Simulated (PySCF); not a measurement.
# RPA/STO-3G run of BFH2 (SMILES BF)

What is the energy change on altering one bond length of BFH2 at RPA/STO-3G? Input form: a Python script.

Program for the calculation: PySCF 2.14.0.

## 1. Starting point

The species is BFH2 (4 atoms), typed as a singlet with charge 0. SMILES: `BF`. Geometry: relaxed at PBE0-D4/def2-TZVP.

Bond lengths: B1–F2 1.317 Å, B1–H3 1.197 Å, B1–H4 1.198 Å. Angles: F2–B1–H3 117.8°, F2–B1–H4 117.8°, H3–B1–H4 124.4°.

## 2. The energy at RPA/STO-3G

The input, input.xyz:

```xyz
4

B     -0.027300    -0.004000    -0.030800
F      1.061200    -0.296700     0.649900
H     -1.012500    -0.649100     0.186200
H      0.034200     0.889600    -0.825600
```

The input, input.py:

```python
from pyscf import gto, scf
from pyscf.gw.rpa import RPA

molecule = gto.M(
    atom='input.xyz',
    charge=0,
    basis='sto-3g',
    verbose=3,
    max_memory=1860,
)

mf = scf.RHF(molecule)
mf.conv_tol = 1e-10
mf.kernel()
if not mf.converged:
    mf = mf.newton().run(mf.mo_coeff, mf.mo_occ)

rpa = RPA(mf, frozen=2)
rpa.kernel()
e_exx = mf.e_tot
energy = e_exx + rpa.e_corr
print('E(%s) = %.9f' % ('RPA', energy))
```

The run is started by

```
$ OMP_NUM_THREADS=1 python input.py
```

Log:

```text
converged SCF energy = -123.601509943378
E(RPA) = -123.684754390393  E_corr = -0.080993032381363  E_hf = -123.603761358012
E(RPA) = -123.682502976
```

Wall time 0.85 s (1 thread of Arm Neoverse V1, shared host); peak memory 0.12 GiB.

## 3. The distorted shape, same level

The input, run.py:

```python
from pyscf import gto
from pyscf.gw.rpa import RPA

mol = gto.M(
    atom='''
B   -0.076500  -0.718878   0.605038
F    1.012000  -1.011578   1.285738
H   -1.061700  -1.363978   0.822038
H    0.034200   0.889600  -0.825600
''',
    verbose=3,
    charge=0,
    basis='sto-3g',
    spin=0,
    max_memory=1860,
)

calc0 = mol.RHF()
calc0.conv_tol = 1e-10
calc0.kernel()
if not calc0.converged:
    calc0 = calc0.newton().run(calc0.mo_coeff, calc0.mo_occ)

rpa = RPA(calc0, frozen=2)
rpa.kernel()
e_exx = calc0.e_tot
e_final = e_exx + rpa.e_corr
print(f'total energy: {e_final:.8f} hartree')
```

The run is started by

```
$ OMP_NUM_THREADS=1 python run.py
```

Log:

```text
converged SCF energy = -123.384712529229
E(RPA) = -123.503446211917  E_corr = -0.116424872524384  E_hf = -123.387021339393
total energy: -123.50113740 hartree
```

It took 0.85 s on 1 thread of Arm Neoverse V1, shared host; peak memory 0.12 GiB.

## 4. Results

Level: RPA/STO-3G, 2 core orbitals frozen.

```
                                                         quantity          value
                                        first shape: total energy  -123.68250 Eh
                first shape: dipole moment (Hartree–Fock density)         0.20 D
                 first shape: HOMO energy (Hartree–Fock orbitals)      -10.94 eV
                 first shape: LUMO energy (Hartree–Fock orbitals)        7.50 eV
               first shape: HOMO–LUMO gap (Hartree–Fock orbitals)       18.43 eV
                    first shape: RPA correlation energy (valence)      -81.0 mEh
                                    distorted shape: total energy  -123.50114 Eh
            distorted shape: dipole moment (Hartree–Fock density)         1.00 D
             distorted shape: HOMO energy (Hartree–Fock orbitals)       -6.96 eV
             distorted shape: LUMO energy (Hartree–Fock orbitals)        6.10 eV
           distorted shape: HOMO–LUMO gap (Hartree–Fock orbitals)       13.06 eV
                distorted shape: RPA correlation energy (valence)     -116.4 mEh
energy change with the B1–H4 bond stretched from 1.198 to 2.156 Å       4.935 eV
```

One bond (distorted shape) is far stretched, which a spin-restricted single reference describes badly; a broken-symmetry solution may lie lower. With the B1–H4 bond stretched from 1.198 to 2.156 Å the energy rises by 4.94 eV (114 kcal/mol). The first shape isn't relaxed at this level, so the change isn't measured from a minimum. A restricted reference can't describe the breaking bond well at this length. Mulliken charges (first shape) of the mean-field density run from -0.18 on F2 to +0.33 on B1. Mulliken charges (distorted shape) of the mean-field density run from -0.16 on F2 to +0.36 on B1.
